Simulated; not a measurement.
# Nudged elastic band run: BH7SSi

Input:

```yaml
crystal:
  periodic: [false, false, false]
  atoms:
    - { symbol: B, position_ang: [-0.174032, -1.000085, 0.062413] }
    - { symbol: Si, position_ang: [1.195178, 0.382172, -0.517742] }
    - { symbol: H, position_ang: [-0.667064, -1.666583, -0.843037] }
    - { symbol: H, position_ang: [0.13998, -1.685127, 1.031765] }
    - { symbol: H, position_ang: [-2.091946, 0.870673, -0.137315] }
    - { symbol: S, position_ang: [-1.813925, -0.107386, 0.780634] }
    - { symbol: H, position_ang: [0.664047, 1.306064, -1.600423] }
    - { symbol: H, position_ang: [1.604859, 1.311195, 0.61235] }
    - { symbol: H, position_ang: [2.468949, -0.224086, -1.058069] }
    - { symbol: H, position_ang: [-1.326147, 0.813264, 1.669525] }
basis:
  gaussian: { orbitals: def2-SVP }
hamiltonian:
  xc: revpbe
neb:
  order_check: false
  images: 7
  f_tol: 0.05
  max_iterations: 60
  final_atoms:
    - { symbol: B, position_ang: [-1.58510143, -1.84281314, 0.92606179] }
    - { symbol: Si, position_ang: [1.92059722, 1.47920713, -1.23919322] }
    - { symbol: H, position_ang: [-1.53620794, -2.39566222, -0.15292204] }
    - { symbol: H, position_ang: [-0.7202422, -1.96048032, 1.76633079] }
    - { symbol: H, position_ang: [0.64458435, 0.85615999, -0.74462211] }
    - { symbol: S, position_ang: [-3.0222555, -0.82082379, 1.19742032] }
    - { symbol: H, position_ang: [1.59958846, 2.54787085, -2.24793575] }
    - { symbol: H, position_ang: [2.66152003, 2.09027868, -0.08133912] }
    - { symbol: H, position_ang: [2.77886067, 0.42435953, -1.88182083] }
    - { symbol: H, position_ang: [-2.74144466, -0.3779957, 2.45812116] }
  initial_path:
    images:
      - { positions_ang: [[-0.174032, -1.000085, 0.062413], [1.195178, 0.382172, -0.517742], [-0.667064, -1.666583, -0.843037], [0.13998, -1.685127, 1.031765], [-2.091946, 0.870673, -0.137315], [-1.813925, -0.107386, 0.780634], [0.664047, 1.306064, -1.600423], [1.604859, 1.311195, 0.61235], [2.468949, -0.224086, -1.058069], [-1.326147, 0.813264, 1.669525]] }
      - { positions_ang: [[-0.21952614, -0.98425095, 0.08763716], [1.17908859, 0.43528352, -0.54726357], [-0.6500224, -1.66721918, -0.81083539], [0.11658931, -1.59516162, 1.0714587], [-1.71866218, 0.72541793, -0.09761151], [-1.93190051, -0.07087787, 0.73547099], [0.67893372, 1.38249789, -1.60133217], [1.65867751, 1.29732772, 0.57700409], [2.36199465, -0.25249067, -1.11690831], [-1.47527354, 0.72957424, 1.70248101]] }
      - { positions_ang: [[-0.26502027, -0.96841691, 0.11286132], [1.16299917, 0.48839503, -0.57678515], [-0.63298081, -1.66785535, -0.77863378], [0.09319862, -1.50519623, 1.1111524], [-1.34537837, 0.58016286, -0.05790803], [-2.04987602, -0.03436974, 0.69030799], [0.69382044, 1.45893177, -1.60224134], [1.71249601, 1.28346044, 0.54165817], [2.2550403, -0.28089534, -1.17574761], [-1.62440008, 0.64588447, 1.73543702]] }
      - { positions_ang: [[-0.31051441, -0.95258286, 0.13808548], [1.14690976, 0.54150655, -0.60630672], [-0.61593921, -1.66849153, -0.74643217], [0.06980793, -1.41523085, 1.15084611], [-0.97209455, 0.43490779, -0.01820454], [-2.16785153, 0.00213838, 0.64514498], [0.70870716, 1.53536566, -1.60315051], [1.76631452, 1.26959316, 0.50631226], [2.14808595, -0.30930001, -1.23458692], [-1.77352661, 0.56219471, 1.76839303]] }
      - { positions_ang: [[-0.35600854, -0.93674882, 0.16330965], [1.13082034, 0.59461807, -0.6358283], [-0.59889761, -1.6691277, -0.71423056], [0.04641724, -1.32526546, 1.19053981], [-0.59881074, 0.28965271, 0.02149895], [-2.28582704, 0.03864651, 0.59998197], [0.72359388, 1.61179954, -1.60405969], [1.82013303, 1.25572587, 0.47096635], [2.04113161, -0.33770468, -1.29342623], [-1.92265315, 0.47850495, 1.80134904]] }
      - { positions_ang: [[-0.66328177, -1.1632649, 0.35399768], [1.32826456, 0.81576533, -0.78666953], [-0.8332252, -1.85076133, -0.57390343], [-0.14524762, -1.48406918, 1.33448755], [-0.28796197, 0.43127953, -0.17003132], [-2.46993416, -0.17622106, 0.74934156], [0.94259252, 1.84581737, -1.7650287], [2.03047978, 1.46436408, 0.33288998], [2.22556387, -0.14718863, -1.44052488], [-2.12735103, 0.26437979, 1.96554207]] }
      - { positions_ang: [[-0.97055499, -1.38978098, 0.54468572], [1.52570878, 1.0369126, -0.93751076], [-1.06755278, -2.03239496, -0.4335763], [-0.33691248, -1.64287289, 1.4784353], [0.0228868, 0.57290635, -0.36156158], [-2.65404127, -0.39108864, 0.89870115], [1.16159117, 2.0798352, -1.92599772], [2.24082653, 1.67300228, 0.19481361], [2.40999614, 0.04332742, -1.58762353], [-2.33204891, 0.05025463, 2.1297351]] }
      - { positions_ang: [[-1.27782821, -1.61629706, 0.73537375], [1.723153, 1.25805986, -1.08835199], [-1.30188036, -2.21402859, -0.29324917], [-0.52857734, -1.80167661, 1.62238305], [0.33373557, 0.71453317, -0.55309185], [-2.83814839, -0.60595621, 1.04806073], [1.38058982, 2.31385302, -2.08696673], [2.45117328, 1.88164048, 0.05673725], [2.5944284, 0.23384347, -1.73472218], [-2.53674678, -0.16387053, 2.29392813]] }
      - { positions_ang: [[-1.58510143, -1.84281314, 0.92606179], [1.92059722, 1.47920713, -1.23919322], [-1.53620794, -2.39566222, -0.15292204], [-0.7202422, -1.96048032, 1.76633079], [0.64458435, 0.85615999, -0.74462211], [-3.0222555, -0.82082379, 1.19742032], [1.59958846, 2.54787085, -2.24793575], [2.66152003, 2.09027868, -0.08133912], [2.77886067, 0.42435953, -1.88182083], [-2.74144466, -0.3779957, 2.45812116]] }
```

Run as:

```bash
$ dft run input.yaml --threads 2 --pin off --max-ram 3072MiB --backend cpu --events-out ev --progress --plain --runs-dir out
```

Output, in part (warnings, iteration lines, the closing report on the highest movable image, with atoms numbered from 0):

```
NEB end point (image 0): max|allowed force component| = 1.311e-2 eV/Å (the criterion of neb.relax_end_points is 1.000e-2)
NEB end point (image 8): max|allowed force component| = 2.736e-2 eV/Å (the criterion of neb.relax_end_points is 1.000e-2)
NEB iter   1: max|band force component| = 5.560e0 eV/Å  barrier→ = 1.2116 eV  barrier← = 1.7115 eV  Δτ_max = 0.2000 Å  (224 SCF iters)
NEB iter   2: max|band force component| = 2.581e0 eV/Å  barrier→ = 0.7686 eV  barrier← = 1.2685 eV  Δτ_max = 0.1973 Å  (196 SCF iters)
NEB iter   3: max|band force component| = 3.102e0 eV/Å  barrier→ = 0.7202 eV  barrier← = 1.2201 eV  Δτ_max = 0.1004 Å  (199 SCF iters)
NEB iter   4: max|band force component| = 1.288e0 eV/Å  barrier→ = 0.7067 eV  barrier← = 1.2065 eV  Δτ_max = 0.2000 Å  (189 SCF iters)
NEB iter   5: max|band force component| = 1.316e0 eV/Å  barrier→ = 0.6133 eV  barrier← = 1.1131 eV  Δτ_max = 0.0992 Å  (191 SCF iters)
NEB iter   6: max|band force component| = 4.428e-1 eV/Å  barrier→ = 0.5868 eV  barrier← = 1.0866 eV  CI = image 2  Δτ_max = 0.2000 Å  (191 SCF iters)
NEB iter   7: max|band force component| = 9.119e-1 eV/Å  barrier→ = 0.6798 eV  barrier← = 1.1797 eV  CI = image 2  Δτ_max = 0.1003 Å  (188 SCF iters)
NEB iter   8: max|band force component| = 5.890e-1 eV/Å  barrier→ = 0.6682 eV  barrier← = 1.1680 eV  CI = image 2  Δτ_max = 0.1000 Å  (181 SCF iters)
NEB iter   9: max|band force component| = 2.670e-1 eV/Å  barrier→ = 0.6457 eV  barrier← = 1.1455 eV  CI = image 2  Δτ_max = 0.1936 Å  (185 SCF iters)
NEB iter  10: max|band force component| = 1.936e-1 eV/Å  barrier→ = 0.6320 eV  barrier← = 1.1318 eV  CI = image 2  Δτ_max = 0.1990 Å  (184 SCF iters)
NEB iter  11: max|band force component| = 2.212e-1 eV/Å  barrier→ = 0.6330 eV  barrier← = 1.1328 eV  CI = image 2  Δτ_max = 0.1003 Å  (184 SCF iters)
NEB iter  12: max|band force component| = 6.181e-1 eV/Å  barrier→ = 0.6314 eV  barrier← = 1.1313 eV  CI = image 2  Δτ_max = 0.0501 Å  (187 SCF iters)
NEB iter  13: max|band force component| = 1.056e-1 eV/Å  barrier→ = 0.6302 eV  barrier← = 1.1301 eV  CI = image 2  Δτ_max = 0.1005 Å  (189 SCF iters)
NEB iter  14: max|band force component| = 7.556e-2 eV/Å  barrier→ = 0.6288 eV  barrier← = 1.1286 eV  CI = image 2  Δτ_max = 0.0373 Å  (187 SCF iters)
NEB iter  15: max|band force component| = 4.070e-2 eV/Å  barrier→ = 0.6283 eV  barrier← = 1.1281 eV  CI = image 2  Δτ_max = 0.0185 Å  (188 SCF iters)
NEB iter  16: max|band force component| = 4.070e-2 eV/Å  barrier→ = 0.6280 eV  barrier← = 1.1278 eV  CI = image 2  Δτ_max = 0.0000 Å  (204 SCF iters)
Total energy: -19491.71546898 eV, -716.3073315257 hartree
Atom 0 at    -0.263619    -0.913246     0.081972 Å, force     0.012033    -0.007733     0.021686 eV/Å
Atom 1 at     1.126648     0.480589    -0.574847 Å, force    -0.003171    -0.005908     0.004899 eV/Å
Atom 2 at    -0.679551    -1.593284    -0.840102 Å, force    -0.006059     0.002145    -0.018343 eV/Å
Atom 3 at     0.145098    -1.459577     1.091435 Å, force    -0.002754     0.008366    -0.006855 eV/Å
Atom 4 at    -1.031185     0.530554    -0.015875 Å, force    -0.006713    -0.001395     0.007235 eV/Å
Atom 5 at    -2.167295    -0.025265     0.684174 Å, force     0.003955     0.002009    -0.005504 eV/Å
Atom 6 at     0.677184     1.410353    -1.681121 Å, force    -0.000852    -0.002190    -0.003213 eV/Å
Atom 7 at     1.669884     1.360602     0.527633 Å, force    -0.000822     0.003323    -0.002420 eV/Å
Atom 8 at     2.266102    -0.349529    -1.115508 Å, force     0.002245     0.000426     0.001247 eV/Å
Atom 9 at    -1.743367     0.558906     1.842341 Å, force     0.002138     0.000956     0.001269 eV/Å
Dipole moment:    -0.317421     0.226592     0.275057 e Å
```

It converged. The band force fell under the threshold earlier too, but the program's further tests of the path sent the band on. A vibrational analysis at the climbing image gives one clearly imaginary mode, 574i cm⁻¹: a first-order saddle point. The orbitals stay closed-shell, which can raise the energy where a bond breaks towards radicals; this wasn't checked here.

Final band (atoms are numbered from 1 in the order of the input):

```json
{"image": "0", "path coordinate (Å)": "0.00", "energy (kJ/mol)": "0.0", "B1–Si2 (Å)": "2.03", "H5–S6 (Å)": "1.37", "Si2–H5 (Å)": "3.34"}
{"image": "1", "path coordinate (Å)": "0.78", "energy (kJ/mol)": "17.3", "B1–Si2 (Å)": "2.04", "H5–S6 (Å)": "1.36", "Si2–H5 (Å)": "2.78"}
{"image": "2", "path coordinate (Å)": "1.56", "energy (kJ/mol)": "60.6", "B1–Si2 (Å)": "2.08", "H5–S6 (Å)": "1.45", "Si2–H5 (Å)": "2.23"}
{"image": "3", "path coordinate (Å)": "2.58", "energy (kJ/mol)": "-3.2", "B1–Si2 (Å)": "2.52", "H5–S6 (Å)": "2.31", "Si2–H5 (Å)": "1.59"}
{"image": "4", "path coordinate (Å)": "3.61", "energy (kJ/mol)": "-33.8", "B1–Si2 (Å)": "3.21", "H5–S6 (Å)": "2.88", "Si2–H5 (Å)": "1.51"}
{"image": "5", "path coordinate (Å)": "4.63", "energy (kJ/mol)": "-45.2", "B1–Si2 (Å)": "3.79", "H5–S6 (Å)": "3.56", "Si2–H5 (Å)": "1.50"}
{"image": "6", "path coordinate (Å)": "5.66", "energy (kJ/mol)": "-47.5", "B1–Si2 (Å)": "4.21", "H5–S6 (Å)": "3.97", "Si2–H5 (Å)": "1.50"}
{"image": "7", "path coordinate (Å)": "6.68", "energy (kJ/mol)": "-48.1", "B1–Si2 (Å)": "4.77", "H5–S6 (Å)": "4.16", "Si2–H5 (Å)": "1.50"}
{"image": "8", "path coordinate (Å)": "7.70", "energy (kJ/mol)": "-48.2", "B1–Si2 (Å)": "5.29", "H5–S6 (Å)": "4.48", "Si2–H5 (Å)": "1.50"}
```

Run time: 110 s on 2 threads of Arm Neoverse V2, on a shared host, peak memory 0.12 GiB.
